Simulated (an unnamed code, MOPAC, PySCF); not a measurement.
Dissociation curve of SMILES FC(F)(F)F. The C1–F5 bond (C1 also carries F, F, F; F5 carries nothing else) is stretched with both fragments frozen at the PBE0/def2-TZVP optimised geometry.

RHF/cc-pVTZ (unnamed code); RMP2 = MP2 on RHF/cc-pVTZ, frozen core (unnamed code); UHF/cc-pVTZ (unnamed code); UCCSD = CCSD on UHF/cc-pVTZ, frozen core (unnamed code); UCCSD(T) = CCSD(T) on UHF/cc-pVTZ, frozen core run with the unnamed code; RKS-PBE = unnamed code with restricted PBE/cc-pVTZ; UKS-PBE = unrestricted PBE/cc-pVTZ in the unnamed code; PM6, restricted, heats of formation (MOPAC); RKS-B3LYP/6-31G* = restricted B3LYP/6-31G*, spherical d (PySCF); UKS-B3LYP/6-31G* = unrestricted B3LYP/6-31G*, spherical d (PySCF 2.14.0); RMP2/6-31G* = restricted MP2 (frozen core)/6-31G*, spherical d in PySCF; UMP2/6-31G* = unrestricted MP2 (frozen core)/6-31G*, spherical d in PySCF; RKS-B3LYP/3-21G = restricted B3LYP/3-21G (PySCF); UKS-B3LYP/3-21G = unrestricted B3LYP/3-21G run with PySCF; RHF/STO-3G = restricted Hartree-Fock/STO-3G (PySCF); UHF/STO-3G = unrestricted Hartree-Fock/STO-3G run with PySCF.

Minimum and curvature come from a quartic fit to the scan points round the minimum of the rigid stretch. The energy at the longest distance isn't given for restricted levels, nor where a curve turns over.

| method | R at the minimum / Å | force constant / mdyn Å⁻¹ | E(4.64 Å) − E(min) / kcal/mol |
|---|---|---|---|
| RHF | 1.288 | 8.73 | — |
| RMP2 | 1.320 | 7.05 | — |
| UHF | 1.288 | 8.73 | 92.4 |
| UCCSD | 1.313 | 7.45 | 128.4 |
| UCCSD(T) | 1.319 | 7.11 | 131.0 |
| RKS-PBE | 1.345 | 5.89 | — |
| UKS-PBE | 1.345 | 5.89 | 128.4 |
| PM6 | 1.321 | 8.53 | — |
| RKS-B3LYP/6-31G* | 1.333 | 6.69 | — |
| UKS-B3LYP/6-31G* | 1.333 | 6.69 | 132.6 |
| RMP2/6-31G* | 1.336 | 6.96 | — |
| UMP2/6-31G* | 1.336 | 6.96 | 136.0 |
| RKS-B3LYP/3-21G | 1.359 | 6.68 | — |
| UKS-B3LYP/3-21G | 1.359 | 6.68 | 129.9 |
| RHF/STO-3G | 1.375 | 8.62 | — |
| UHF/STO-3G | 1.375 | 8.62 | 70.5 |

A dash marks a restricted level, for which the energy at the longest distance isn't given.

The restricted form behind RHF, RMP2, RKS-PBE, PM6, RKS-B3LYP/6-31G*, RMP2/6-31G*, RKS-B3LYP/3-21G, RHF/STO-3G keeps the bonding electrons paired and can't separate into open-shell fragments. The T1 diagnostic of CCSD on the restricted reference of RMP2 exceeds 0.045 at 2.93 to 4.64 Å. The unrestricted determinant behind UHF, UCCSD, UCCSD(T), UMP2/6-31G* is spin-contaminated at 2.01 to 4.64 Å (<S²> up to 1.0, against 0.00 for a pure singlet). The unrestricted determinant behind UKS-PBE is spin-contaminated at 2.62 to 4.64 Å (<S²> up to 0.8, against 0.00 for a pure singlet). The unrestricted determinant behind UKS-B3LYP/6-31G*, UKS-B3LYP/3-21G is spin-contaminated at 2.19 to 4.64 Å (<S²> up to 1.0, against 0.00 for a pure singlet). The unrestricted solution behind UHF/STO-3G changes between 1.75 and 2.01 Å, which can leave a kink. The unrestricted determinant behind UHF/STO-3G is spin-contaminated at 1.75 to 4.64 Å (<S²> up to 1.0, against 0.00 for a pure singlet).
